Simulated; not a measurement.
Reaction: COS (SMILES O=C=S) + H+ → CHOS+ (SMILES [OH+]=C=S) (another site lies 4 kcal/mol lower at wB97M-V/def2-TZVPD)
Each species at its own B3LYP-D3(BJ)/def2-TZVP minimum, one conformer.

Property: proton affinity (enthalpy at 298 K, B3LYP-D3(BJ) rigid-rotor harmonic-oscillator terms), positive where energy is released, in kcal/mol. Radicals and triplets start from unrestricted determinants; spin-orbit coupling is neglected. CBS(X,Y): correlation extrapolated as X^-3, Hartree-Fock from the larger set (Q,5: extrapolated as (X+1)exp(-9√X)). A bracket is a step between two methods taken in the basis named. Functionals run without relativity, which enters their misses. Double hybrids freeze cores in their MP2 part. 'core' is core correlation in cc-pwCVTZ (1s frozen past Ne), 'X2C' scalar relativity in cc-pVTZ-DK, both at CCSD(T).

CCSD(T)/CBS(cc-pV(Q+d)Z,cc-pV(5+d)Z) + [CCSDT(Q) - CCSD(T)]/cc-pV(T+d)Z + core + X2C gives 144.9 kcal/mol.

**Question.** How far off this value is PBE/def2-TZVPD, in which direction, and which of these levels come nearer: r2SCAN/def2-TZVPD, B3LYP/def2-TZVPD, B2PLYP/def2-TZVPD, CCSD(T)/CBS(cc-pV(Q+d)Z,cc-pV(5+d)Z) + core + X2C?

**Answer.** PBE gives 143.8 kcal/mol, 1.1 kcal/mol below it. Differences of the others: r2SCAN/def2-TZVPD -1.4; B3LYP/def2-TZVPD -0.4; B2PLYP/def2-TZVPD -1.7; CCSD(T)/CBS(cc-pV(Q+d)Z,cc-pV(5+d)Z) + core + X2C 0.0 kcal/mol. Nearer than PBE: B3LYP/def2-TZVPD, CCSD(T)/CBS(cc-pV(Q+d)Z,cc-pV(5+d)Z) + core + X2C.
